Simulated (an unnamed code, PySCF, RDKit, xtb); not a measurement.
# Solving BNH6, step by step, part 2 of 2

Given the formula BNH6 and nothing else, which arrangement of the atoms is the most stable in the gas at 298.15 K, and what are its properties?

xtb, the unnamed code and PySCF; isolated molecules.

**12. Frequencies after a tight-binding relaxation (GFN2-xTB)**

File start.xyz:

```xyz
8
c937a
B     -0.957658    -0.973068    -1.790728
N     -0.032056    -0.180557    -0.660236
H     -0.264685    -1.885423    -2.173957
H     -1.942019    -1.331433    -1.188996
H     -1.183744    -0.145458    -2.641269
H     -0.532128     0.615343    -0.271349
H      0.215073    -0.799191     0.108516
H      0.831492     0.164985    -1.072114
```

On the command line:

```console
xtb start.xyz --gfn 2 --ohess tight
```

Output, shortened:

```text
* xtb version 6.7.1
[...]
          :  # basis functions                  14          :
[...]
          :  # electrons                        14          :
[...]
          :  Hamiltonian                  GFN2-xTB          :
[...]
          :  net charge                          0          :
          :  unpaired electrons                  0          :
[...]
   *** convergence criteria satisfied after 11 iterations ***
[...]
   *** GEOMETRY OPTIMIZATION CONVERGED AFTER 7 ITERATIONS ***
[...]
   *** convergence criteria satisfied after 3 iterations ***
[...]
         ::                     SUMMARY                     ::
         :::::::::::::::::::::::::::::::::::::::::::::::::::::
         :: total energy              -7.202432000189 Eh    ::
         :: gradient norm              0.000064997508 Eh/a0 ::
         :: HOMO-LUMO gap              9.082682545717 eV    ::
         ::.................................................::
         :: SCC energy                -7.290692677077 Eh    ::
         :: -> isotropic ES            0.050118508052 Eh    ::
         :: -> anisotropic ES          0.011104590648 Eh    ::
         :: -> anisotropic XC          0.003486966501 Eh    ::
         :: -> dispersion             -0.002688396990 Eh    ::
         :: repulsion energy           0.088260676888 Eh    ::
         :: add. restraining           0.000000000000 Eh    ::
         :: total charge              -0.000000000000 e     ::
         :::::::::::::::::::::::::::::::::::::::::::::::::::::
[...]
         7        2.0000           -0.3586695              -9.7599 (HOMO)
         8                         -0.0248871              -0.6772 (LUMO)
[...]
     #   Z          covCN         q      C6AA      α(0)
     1   5          3.596     0.159    19.353     7.219
     2   7          3.383    -0.239    26.240     7.608
     3   1          0.931    -0.175     9.117     4.721
     4   1          0.931    -0.175     9.117     4.721
     5   1          0.931    -0.175     9.117     4.721
     6   1          0.860     0.202     1.095     1.639
     7   1          0.860     0.202     1.095     1.639
     8   1          0.860     0.202     1.095     1.639
[...]
          | TOTAL ENERGY               -7.202432000189 Eh   |
          | TOTAL ENTHALPY             -7.130119296407 Eh   |
          | TOTAL FREE ENERGY          -7.157495842699 Eh   |
          | GRADIENT NORM               0.000064998819 Eh/α |
[...]
```

**13. Electronic excitations (TD-PBE0/def2-SVPD)**

An in-house driver calls PySCF's response routines at TD-PBE0/def2-SVPD; it has no typed input.

Output:

```text
coarse grid: 5872 points
cycle   1  E = -83.0002919049  dE = -1.028e-01  |g| = 3.268e-01  |ddm| = 2.824e+00
cycle   2  E = -83.0181704034  dE = -1.788e-02  |g| = 2.590e-01  |ddm| = 9.363e-01
cycle   3  E = -83.0413073706  dE = -2.314e-02  |g| = 2.548e-02  |ddm| = 4.173e-01
cycle   4  E = -83.0414607121  dE = -1.533e-04  |g| = 1.442e-02  |ddm| = 6.615e-02
cycle   5  E = -83.0415056991  dE = -4.499e-05  |g| = 2.116e-03  |ddm| = 1.342e-02
cycle   6  E = -83.0415067647  dE = -1.066e-06  |g| = 2.039e-04  |ddm| = 4.066e-03
final grid: 54432 points
cycle   7  E = -83.0482898152  dE = -2.011e-05  |g| = 5.455e-03  |ddm| = 4.517e-02
cycle   8  E = -83.0482870664  dE =  2.749e-06  |g| = 6.684e-03  |ddm| = 1.261e-02
cycle   9  E = -83.0482971957  dE = -1.013e-05  |g| = 4.603e-04  |ddm| = 6.125e-03
cycle  10  E = -83.0482972559  dE = -6.016e-08  |g| = 7.828e-05  |ddm| = 7.856e-04
cycle  11  E = -83.0482972577  dE = -1.740e-09  |g| = 9.934e-06  |ddm| = 1.211e-04
cycle  12  E = -83.0482972577  dE = -2.328e-11  |g| = 9.631e-07  |ddm| = 1.707e-05
converged SCF energy = -83.0482972577

Static polarisability (au): isotropic 31.582, principal 30.881 30.882 32.985

Singlet excitations
state   eV       nm        f      main configurations
  1   6.3905    194.0   0.00768   H-1->L 0.98
  2   6.3905    194.0   0.00768   H->L 0.98
  3   8.3446    148.6   0.08832   H-1->L+1 0.92
  4   8.3448    148.6   0.08832   H->L+1 0.92
  5   8.4272    147.1   0.00000   H-1->L+3 0.41, H->L+2 0.41, H-1->L+2 0.09
  6   8.4723    146.3   0.00028   H-1->L+3 0.46, H->L+2 0.46
  7   8.4724    146.3   0.00028   H->L+3 0.47, H-1->L+2 0.46
  8   8.4782    146.2   0.00104   H-1->L+2 0.31, H->L+3 0.30, H-2->L 0.26

Triplet excitations (Tamm-Dancoff, eV): 6.2586 6.2586 8.0355
```

The roots found:

```
excited state  energy (eV)  strength
            1        6.391    0.0077
            2        6.391    0.0077
            3        8.345    0.0883
            4        8.345    0.0883
            5        8.427    0.0000
            6        8.472    0.0003
            7        8.472    0.0003
            8        8.478    0.0010
```

**14. NMR shieldings (GIAO PBE0/pcSseg-1)**

An in-house driver calls PySCF's response routines at GIAO PBE0/pcSseg-1; it has no typed input.

Output:

```text
coarse grid: 5872 points
cycle   1  E = -83.0427921141  dE = -8.632e-02  |g| = 3.341e-01  |ddm| = 2.063e+00
cycle   2  E = -83.0611446900  dE = -1.835e-02  |g| = 2.626e-01  |ddm| = 6.550e-01
cycle   3  E = -83.0838021311  dE = -2.266e-02  |g| = 2.701e-02  |ddm| = 2.746e-01
cycle   4  E = -83.0839598509  dE = -1.577e-04  |g| = 1.497e-02  |ddm| = 2.954e-02
cycle   5  E = -83.0840048910  dE = -4.504e-05  |g| = 1.930e-03  |ddm| = 8.340e-03
cycle   6  E = -83.0840056685  dE = -7.776e-07  |g| = 1.291e-04  |ddm| = 1.418e-03
final grid: 54432 points
cycle   7  E = -83.0909580124  dE = -2.050e-05  |g| = 5.750e-03  |ddm| = 1.327e-02
cycle   8  E = -83.0909552659  dE =  2.746e-06  |g| = 7.003e-03  |ddm| = 8.600e-03
cycle   9  E = -83.0909659207  dE = -1.065e-05  |g| = 4.977e-04  |ddm| = 4.342e-03
cycle  10  E = -83.0909659875  dE = -6.681e-08  |g| = 8.788e-05  |ddm| = 4.330e-04
cycle  11  E = -83.0909659895  dE = -2.021e-09  |g| = 9.713e-06  |ddm| = 6.951e-05
cycle  12  E = -83.0909659895  dE = -2.035e-11  |g| = 8.959e-07  |ddm| = 8.649e-06
converged SCF energy = -83.0909659895

GIAO shielding tensors (ppm)
atom      isotropic    diamagn.    paramagn.     s11        s22        s33       span
  0 B      124.200     185.607     -61.406    110.584    110.585    151.431     40.847
  1 N      228.297     315.464     -87.168    218.145    233.372    233.374     15.229
  2 H       29.252      28.144       1.107     26.737     27.949     33.068      6.331
  3 H       29.252      28.307       0.944     26.737     27.949     33.068      6.331
  4 H       29.252      28.139       1.113     26.737     27.949     33.068      6.331
  5 H       29.080      31.398      -2.318     22.969     25.444     38.827     15.859
  6 H       29.080      31.428      -2.348     22.969     25.444     38.827     15.858
  7 H       29.080      30.509      -1.429     22.969     25.444     38.827     15.859
```

Isotropic shieldings, averaged over atoms that the bond graph makes equivalent (absolute, not shifts):

```
     atoms  shielding (ppm)
        B1            124.2
        N2            228.3
H3, H4, H5            29.25
H6, H7, H8            29.08
```

**15. The cation at the same geometry (PBE0/def2-TZVPD)**

File input.yaml:

```yaml
crystal:
  periodic: [false, false, false]
  atoms:
    - symbol: B
      position_ang: [-0.957658, -0.973068, -1.790728]
    - symbol: "N"
      position_ang: [-0.032056, -0.180557, -0.660236]
    - symbol: H
      position_ang: [-0.264685, -1.885423, -2.173957]
    - symbol: H
      position_ang: [-1.942019, -1.331433, -1.188996]
    - symbol: H
      position_ang: [-1.183744, -0.145458, -2.641269]
    - symbol: H
      position_ang: [-0.532128, 0.615343, -0.271349]
    - symbol: H
      position_ang: [0.215073, -0.799191, 0.108516]
    - symbol: H
      position_ang: [0.831492, 0.164985, -1.072114]
basis:
  gaussian: {orbitals: def2-TZVPD}
total_charge: 1
magnetization: {spin_polarized: true, initial_magnetization: 1}
hamiltonian: {xc: {name: PBE0}}
```

On the command line:

```console
dft run input.yaml --threads 1 --pin off --max-ram 2610MiB --events-out events.jsonl --progress --plain --runs-dir runs
```

Output:

```text
Warning: RAYON_NUM_THREADS=1 ignored (pool sized by the plan → 1); use --threads N
[... 2 set-up lines as earlier in the session ...]
  parameter a = 0.25
  parameter kappa = 0.804
  parameter beta = 0.06672455060314922
  exchange = (1 - a)*pbe_x(kappa = kappa, mu = beta*pi^2/3) + a*exact_x
  correlation = pbe_c(beta = beta)
650 factors; their error is unknown
mean field evaluation 1: about -2240.7763 eV, gradient 5.4e1 eV
mean field evaluation 2: about -2225.0794 eV, gradient 7.0e1 eV
mean field evaluation 4: about -2251.6616 eV, gradient 3.4e0 eV
mean field evaluation 8: about -2251.7318 eV, gradient 7.0e-2 eV
mean field evaluation 16: about -2251.6985 eV, gradient 2.5e0 eV
mean field evaluation 32: about -2251.7437 eV, gradient 4.2e-1 eV
mean field -2251.74748719 eV, -82.7501938648 hartree, gradient 2.9e-6 eV, S^2 0.756976; 4 other end points of the search recorded, 0 dependent functions left out
reference -2251.74751503 eV, -82.7501948881 hartree; 9, 8 occupied and 119, 120 virtual orbitals, 650 factors
Total energy: -2251.74751503 eV, -82.7501948881 hartree
```

It took 16 s on 1 thread of Arm Neoverse V2, shared host.

Difference from the parent: 10.50 eV.

**16. The anion at the same geometry (PBE0/def2-TZVPD)**

File input.yaml:

```yaml
crystal:
  periodic: [false, false, false]
  atoms:
    - {symbol: B, position_ang: [-0.957658, -0.973068, -1.790728]}
    - {symbol: "N", position_ang: [-0.032056, -0.180557, -0.660236]}
    - {symbol: H, position_ang: [-0.264685, -1.885423, -2.173957]}
    - {symbol: H, position_ang: [-1.942019, -1.331433, -1.188996]}
    - {symbol: H, position_ang: [-1.183744, -0.145458, -2.641269]}
    - {symbol: H, position_ang: [-0.532128, 0.615343, -0.271349]}
    - {symbol: H, position_ang: [0.215073, -0.799191, 0.108516]}
    - {symbol: H, position_ang: [0.831492, 0.164985, -1.072114]}
basis:
  gaussian:
    orbitals: def2-TZVPD
scf:
  lower_state_search: off
hamiltonian:
  xc: {name: PBE0}
total_charge: -1
magnetization:
  spin_polarized: true
  initial_magnetization: 1
```

On the command line:

```console
dft run input.yaml --threads 1 --pin off --max-ram 2610MiB --events-out events.jsonl --progress --plain --runs-dir runs
```

Output, shortened:

```text
Warning: RAYON_NUM_THREADS=1 ignored (pool sized by the plan → 1); use --threads N
[... 2 set-up lines as earlier in the session ...]
[...]
650 factors; their error is unknown
[...]
a density is far from that of the atoms, so the factors are made again for it
944 factors; integrals over basis functions are off by at most 9.0e-4 eV
mean field -2261.66321845 eV, -83.1145902676 hartree, gradient 9.9e-6 eV, S^2 0.750244; 0 other end points of the search recorded, 0 dependent functions left out
reference -2261.66325035 eV, -83.1145914401 hartree; 10, 9 occupied and 118, 119 virtual orbitals, 944 factors
Total energy: -2261.66325035 eV, -83.1145914401 hartree
Checks for a lower state left out: stability, starts, cluster_reference, orbital_swaps, neighbouring_geometries, increment
```

Run time: 3.9 s. Hardware: 1 thread of Arm Neoverse V2, shared host.

Parent less the species with the added electron: -0.58 eV. 

**17. The triplet at the same geometry (PBE0/def2-TZVPD)**

File input.yaml:

```yaml
crystal:
  periodic: [false, false, false]
  atoms:
    - {symbol: B, position_ang: [-0.957658, -0.973068, -1.790728]}
    - {symbol: N, position_ang: [-0.032056, -0.180557, -0.660236]}
    - {symbol: H, position_ang: [-0.264685, -1.885423, -2.173957]}
    - {symbol: H, position_ang: [-1.942019, -1.331433, -1.188996]}
    - {symbol: H, position_ang: [-1.183744, -0.145458, -2.641269]}
    - {symbol: H, position_ang: [-0.532128, 0.615343, -0.271349]}
    - {symbol: H, position_ang: [0.215073, -0.799191, 0.108516]}
    - {symbol: H, position_ang: [0.831492, 0.164985, -1.072114]}
basis:
  gaussian: {orbitals: def2-TZVPD}
magnetization: {spin_polarized: true, initial_magnetization: 2}
hamiltonian: {xc: {name: PBE0}}
```

On the command line:

```console
dft run input.yaml --threads 1 --pin off --max-ram 2610MiB --events-out events.jsonl --progress --plain --runs-dir runs
```

Output, shortened:

```text
Warning: RAYON_NUM_THREADS=1 ignored (pool sized by the plan → 1); use --threads N
[... 7 set-up lines as earlier in the session ...]
650 factors; their error is unknown
mean field evaluation 1: about -2249.7383 eV, gradient 3.6e1 eV
mean field evaluation 2: about -2245.9119 eV, gradient 4.7e1 eV
mean field evaluation 4: about -2255.6082 eV, gradient 2.4e0 eV
mean field evaluation 8: about -2255.6536 eV, gradient 1.3e-1 eV
mean field evaluation 16: about -2255.6686 eV, gradient 2.9e-2 eV
mean field evaluation 32: about -2255.6107 eV, gradient 2.2e0 eV
mean field -2255.65922215 eV, -82.8939474733 hartree, gradient 3.6e-6 eV, S^2 2.006268; 6 other end points of the search recorded, 0 dependent functions left out
reference -2255.65925953 eV, -82.8939488468 hartree; 10, 8 occupied and 118, 120 virtual orbitals, 650 factors
Total energy: -2255.65925953 eV, -82.8939488468 hartree
```

It took 18 s on 1 thread of Arm Neoverse V2, shared host.

It lies 6.59 eV above the singlet.

**18. Stability of the closed-shell solution (PBE0/def2-SVP)**

File calc.py:

```python
# [BH3-][NH3+]
from pyscf import gto, dft

mol = gto.M(
    atom=[
    ('B', (-0.957658, -0.973068, -1.790728)),
    ('N', (-0.032056, -0.180557, -0.660236)),
    ('H', (-0.264685, -1.885423, -2.173957)),
    ('H', (-1.942019, -1.331433, -1.188996)),
    ('H', (-1.183744, -0.145458, -2.641269)),
    ('H', (-0.532128, 0.615343, -0.271349)),
    ('H', (0.215073, -0.799191, 0.108516)),
    ('H', (0.831492, 0.164985, -1.072114)),
],
    max_memory=1860,
    basis='def2-svp',
    verbose=3,
)

mf = dft.RKS(mol, xc='pbe0')
mf = mf.density_fit(auxbasis='def2-universal-jkfit')
mf.max_cycle = 100
mf.grids.level = 3
mf.kernel()
if not mf.converged:
    mf = mf.newton().run(mf.mo_coeff, mf.mo_occ)

energy = mf.e_tot
print('E(%s) = %.9f' % ('PBE0', energy))
mo_i, mo_e, stable_i, stable_e = mf.stability(internal=True, external=True, return_status=True)
print('stable: internal', stable_i, 'external', stable_e)
```

On the command line:

```console
OMP_NUM_THREADS=1 python calc.py
```

Output:

```text
converged SCF energy = -83.0405604292214
E(PBE0) = -83.040560429
<class 'pyscf.df.df_jk.DFRKS'> wavefunction is stable in the internal stability analysis
<class 'pyscf.df.df_jk.DFRKS'> wavefunction is stable in the real -> complex stability analysis
<class 'pyscf.df.df_jk.DFRKS'> wavefunction is stable in the RHF/RKS -> UHF/UKS stability analysis
stable: internal True external True
```

**19. Outcome**

The summary covers parts 1 to 2.

```
                                                        quantity                                                                  value
                                          lowest structure found                                             [BH3-][NH3+], singlet, C3v
                                                          funnel  1 starts, 1 minima at GFN2-xTB, 2 screening runs, 2 relaxed, 1 ranked
harmonic wavenumbers, lowest and highest (B3LYP-D3(BJ)/6-311G**)                                                      277 and 3561 cm⁻¹
                             rotational constants, same geometry                                                 2.462, 0.59, 0.59 cm⁻¹
                                 dipole moment (PBE0/def2-TZVPD)                                                                 5.28 D
                                   HOMO energy (PBE0/def2-TZVPD)                                                               -7.84 eV
                                   LUMO energy (PBE0/def2-TZVPD)                                                               -0.53 eV
                                 HOMO–LUMO gap (PBE0/def2-TZVPD)                                                                7.30 eV
                           lowest excitation (TD-PBE0/def2-SVPD)                                                    6.39 eV (f = 0.008)
             lowest triplet excitation, same level, Tamm-Dancoff                                                                6.26 eV
                                      vertical ionisation energy                                                               10.50 eV
                                      vertical electron affinity                     -0.58 eV (unbound: the value depends on the basis)
                                   vertical triplet less singlet                                                               +6.59 eV
```

The lowest structure found is `[BH3-][NH3+]`. The search is not exhaustive (a finite list of starts, one conformer a finalist), so a lower isomer can't be ruled out. Patterns outside the rules of the enumeration were met only by chance.
